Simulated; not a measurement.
The input, for the program:

```yaml
crystal:
  periodic: [false, false, false]
  atoms:
    - {symbol: W, position_ang: [0.000000, 0.000000, 0.000000]}
    - {symbol: N, position_ang: [0.000000, 0.000000, 1.617400]}
basis:
  gaussian: {orbitals: def2-TZVPP}
total_charge: 1
magnetization: {spin_polarized: true, initial_magnetization: 2}
correlation: {method: ccsdt_q, electrons: outside_noble_gas}
```

```sh
$ dft run in.yaml --threads 2 --pin off --events-out ev --progress --plain --max-ram 23808MiB --backend cuda --devices 0, --max-vram 18GiB
```

The program prints:

```
1066 factors; integrals over basis functions are off by at most 1.9e-7 eV
mean field evaluation 1: about -3258.8991 eV, gradient 6.9e1 eV
mean field evaluation 2: about -3259.0918 eV, gradient 6.9e1 eV
mean field evaluation 4: about -3278.2217 eV, gradient 7.5e0 eV
mean field evaluation 8: about -3278.6176 eV, gradient 1.1e0 eV
mean field evaluation 16: about -3279.0510 eV, gradient 1.5e-3 eV
mean field evaluation 32: about -2897.5657 eV, gradient 5.8e2 eV
mean field evaluation 64: about -3279.2933 eV, gradient 1.0e0 eV
mean field evaluation 96: about -3269.9314 eV, gradient 1.9e-2 eV
mean field evaluation 128: about -3272.2062 eV, gradient 1.0e0 eV
mean field evaluation 160: about -3277.6121 eV, gradient 1.3e-1 eV
...
cycle  21  -9.56581502 eV  change   -3.6e-6 eV  update   8.2e-6
cycle  22  -9.56581818 eV  change   -3.2e-6 eV  update   5.1e-6
cycle  23  -9.56581593 eV  change    2.3e-6 eV  update   3.4e-6
cycle  24  -9.56581082 eV  change    5.1e-6 eV  update   2.2e-6
cycle  25  -9.56580861 eV  change    2.2e-6 eV  update   1.5e-6
cycle  26  -9.56580821 eV  change    4.0e-7 eV  update   1.1e-6
cycle  27  -9.56581031 eV  change   -2.1e-6 eV  update   8.4e-7
cycle  28  -9.56581271 eV  change   -2.4e-6 eV  update   6.6e-7
cycle  29  -9.56581442 eV  change   -1.7e-6 eV  update   4.5e-7
cycle  30  -9.56581489 eV  change   -4.6e-7 eV  update   2.7e-7
perturbative correction -0.10131916 eV, -0.0037234104 hartree
Total energy: -3289.00049159 eV, -120.8685387014 hartree
```

Ran on 2 threads of AMD EPYC 7R13 with a shared H100 80 GB, shared host: 29 s wall, 0.93 GiB peak host memory.
